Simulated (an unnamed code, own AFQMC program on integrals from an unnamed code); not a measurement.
Integrals from the unnamed code, then the random walk in our own AFQMC program.

```yaml
crystal:
  periodic: [false, false, false]
  atoms:
    - {symbol: C, position_ang: [-0.591724, -2.495370, 0.304082]}
    - {symbol: N, position_ang: [-0.209367, -1.132768, 0.378561]}
    - {symbol: Ta, position_ang: [0.291406, 0.539638, 0.600407]}
    - {symbol: C, position_ang: [1.843220, 0.801911, -0.865985]}
    - {symbol: C, position_ang: [-1.415696, 1.670986, -0.055613]}
    - {symbol: Cl, position_ang: [0.964022, 1.004246, 2.793800]}
    - {symbol: H, position_ang: [-0.784791, -2.800526, -0.739279]}
    - {symbol: H, position_ang: [-1.512635, -2.686271, 0.882588]}
    - {symbol: H, position_ang: [0.195972, -3.157199, 0.704917]}
    - {symbol: H, position_ang: [2.234622, 1.835956, -0.824037]}
    - {symbol: H, position_ang: [2.686985, 0.107931, -0.710805]}
    - {symbol: H, position_ang: [1.454801, 0.617428, -1.883065]}
    - {symbol: H, position_ang: [-2.329681, 1.429817, 0.512532]}
    - {symbol: H, position_ang: [-1.629982, 1.459084, -1.118312]}
    - {symbol: H, position_ang: [-1.218953, 2.754538, 0.049509]}
basis:
  gaussian: {orbitals: def2-SVP}
magnetization: {spin_polarized: false}
correlation: {method: ccsd_t, electrons: outside_noble_gas, hamiltonian_folder: ham}
```

```sh
$ dft run in.yaml --threads 1 --pin off --events-out ev --progress --plain --max-ram 24576MiB --backend cuda --devices 0, --max-vram 18GiB
```

afqmc runs on the folder ham with

```
--method phaseless --trial cisd --walkers 800 --populations 20 --least-time 60 --time-step 0.005 --steps-per-block 50 --equilibration-blocks 40 --max-blocks 4000 --target-error 0.00037 --factor-cut 1e-05 --seed 3993 --release-times 0.24,0.48,0.8,1.2 --release-step 0.04 --release-every 5 --taylor-order 6
```

Times are imaginary, in 1/Eh. The walk had a cap of 351 s. With eight or more populations the least sampling time is a fifth of least-time, and the error comes from their spread. Core potentials past Kr, no spin–orbit coupling.

afqmc prints:

```
orbitals 138  electrons 19 19  factors 1216 of 1528
reference energy -688.98261422 Eh
CCSD correlation -0.95484606 Eh in 14 cycles, weight of the determinant in the CISD state 0.7062
energy of the start -689.937457 Eh
 block  time / (1/Eh)  mean weight  energy / Eh
     1     0.250  0.9977  -689.878889
     2     0.500  1.0006  -689.902999
     3     0.750  0.9994  -689.925834
     4     1.000  0.9997  -689.943387
     5     1.250  0.9991  -689.951608
    10     2.500  1.0002  -689.984030
    25     6.250  0.9991  -689.975187
    40    10.000  1.0001  -689.980444
    55    13.750  1.0021  -689.970005
    70    17.500  1.0004  -689.984908
    85    21.250  1.0015  -689.981576
    94    23.500  1.0003  -689.965721
   100    25.000  1.0001  -689.968800
   115    28.750  1.0002  -689.984239
   121    30.250  0.9988  -689.990648
   130    32.500  0.9987  -689.983382
   136    34.000  0.9993  -689.972258
error from the spread of 20 populations
released: time / (1/Eh)  energy / Eh  error  mean overlap
  0.24  -689.977466  0.001549  0.9934
  0.48  -689.976643  0.001496  0.9977
  0.80  -689.976304  0.002452  1.0188
  1.20  -689.978866  0.003568  1.0124
energy -689.977205 +/- 0.001001 Eh
(rows thinned)
```

The run passed its tests (sampling time, drift between the halves within three errors, error under three times the target), which doesn't prove that it has relaxed, ending at its cap on processor time.

Against this walk (error 27.2 meV) on the same determinant: CCSD(T) 68.6 meV higher. The error is statistical and leaves out the bias of the constraint. None of these is a sure reference here. The released energies get too noisy after the second time (errors over twice the walk's own, or jumping) (meV from the phaseless value at times in 1/Eh: -7 ± 42 at 0.24, 15 ± 41 at 0.48, 25 ± 67 at 0.80, -45 ± 97 at 1.20), so they give no level.

Cautions: constraint bias not in the error; error above the target (27.2 against 10.1 meV); no spin-orbit coupling; outer-core shells of the metal frozen.

The walk took 5.9 min on 1 × NVIDIA H100 80GB HBM3 with 2 threads of AMD EPYC 7R13 Processor (Zen 3) (shared host) (the card was shared). The log's last line is the phaseless energy.
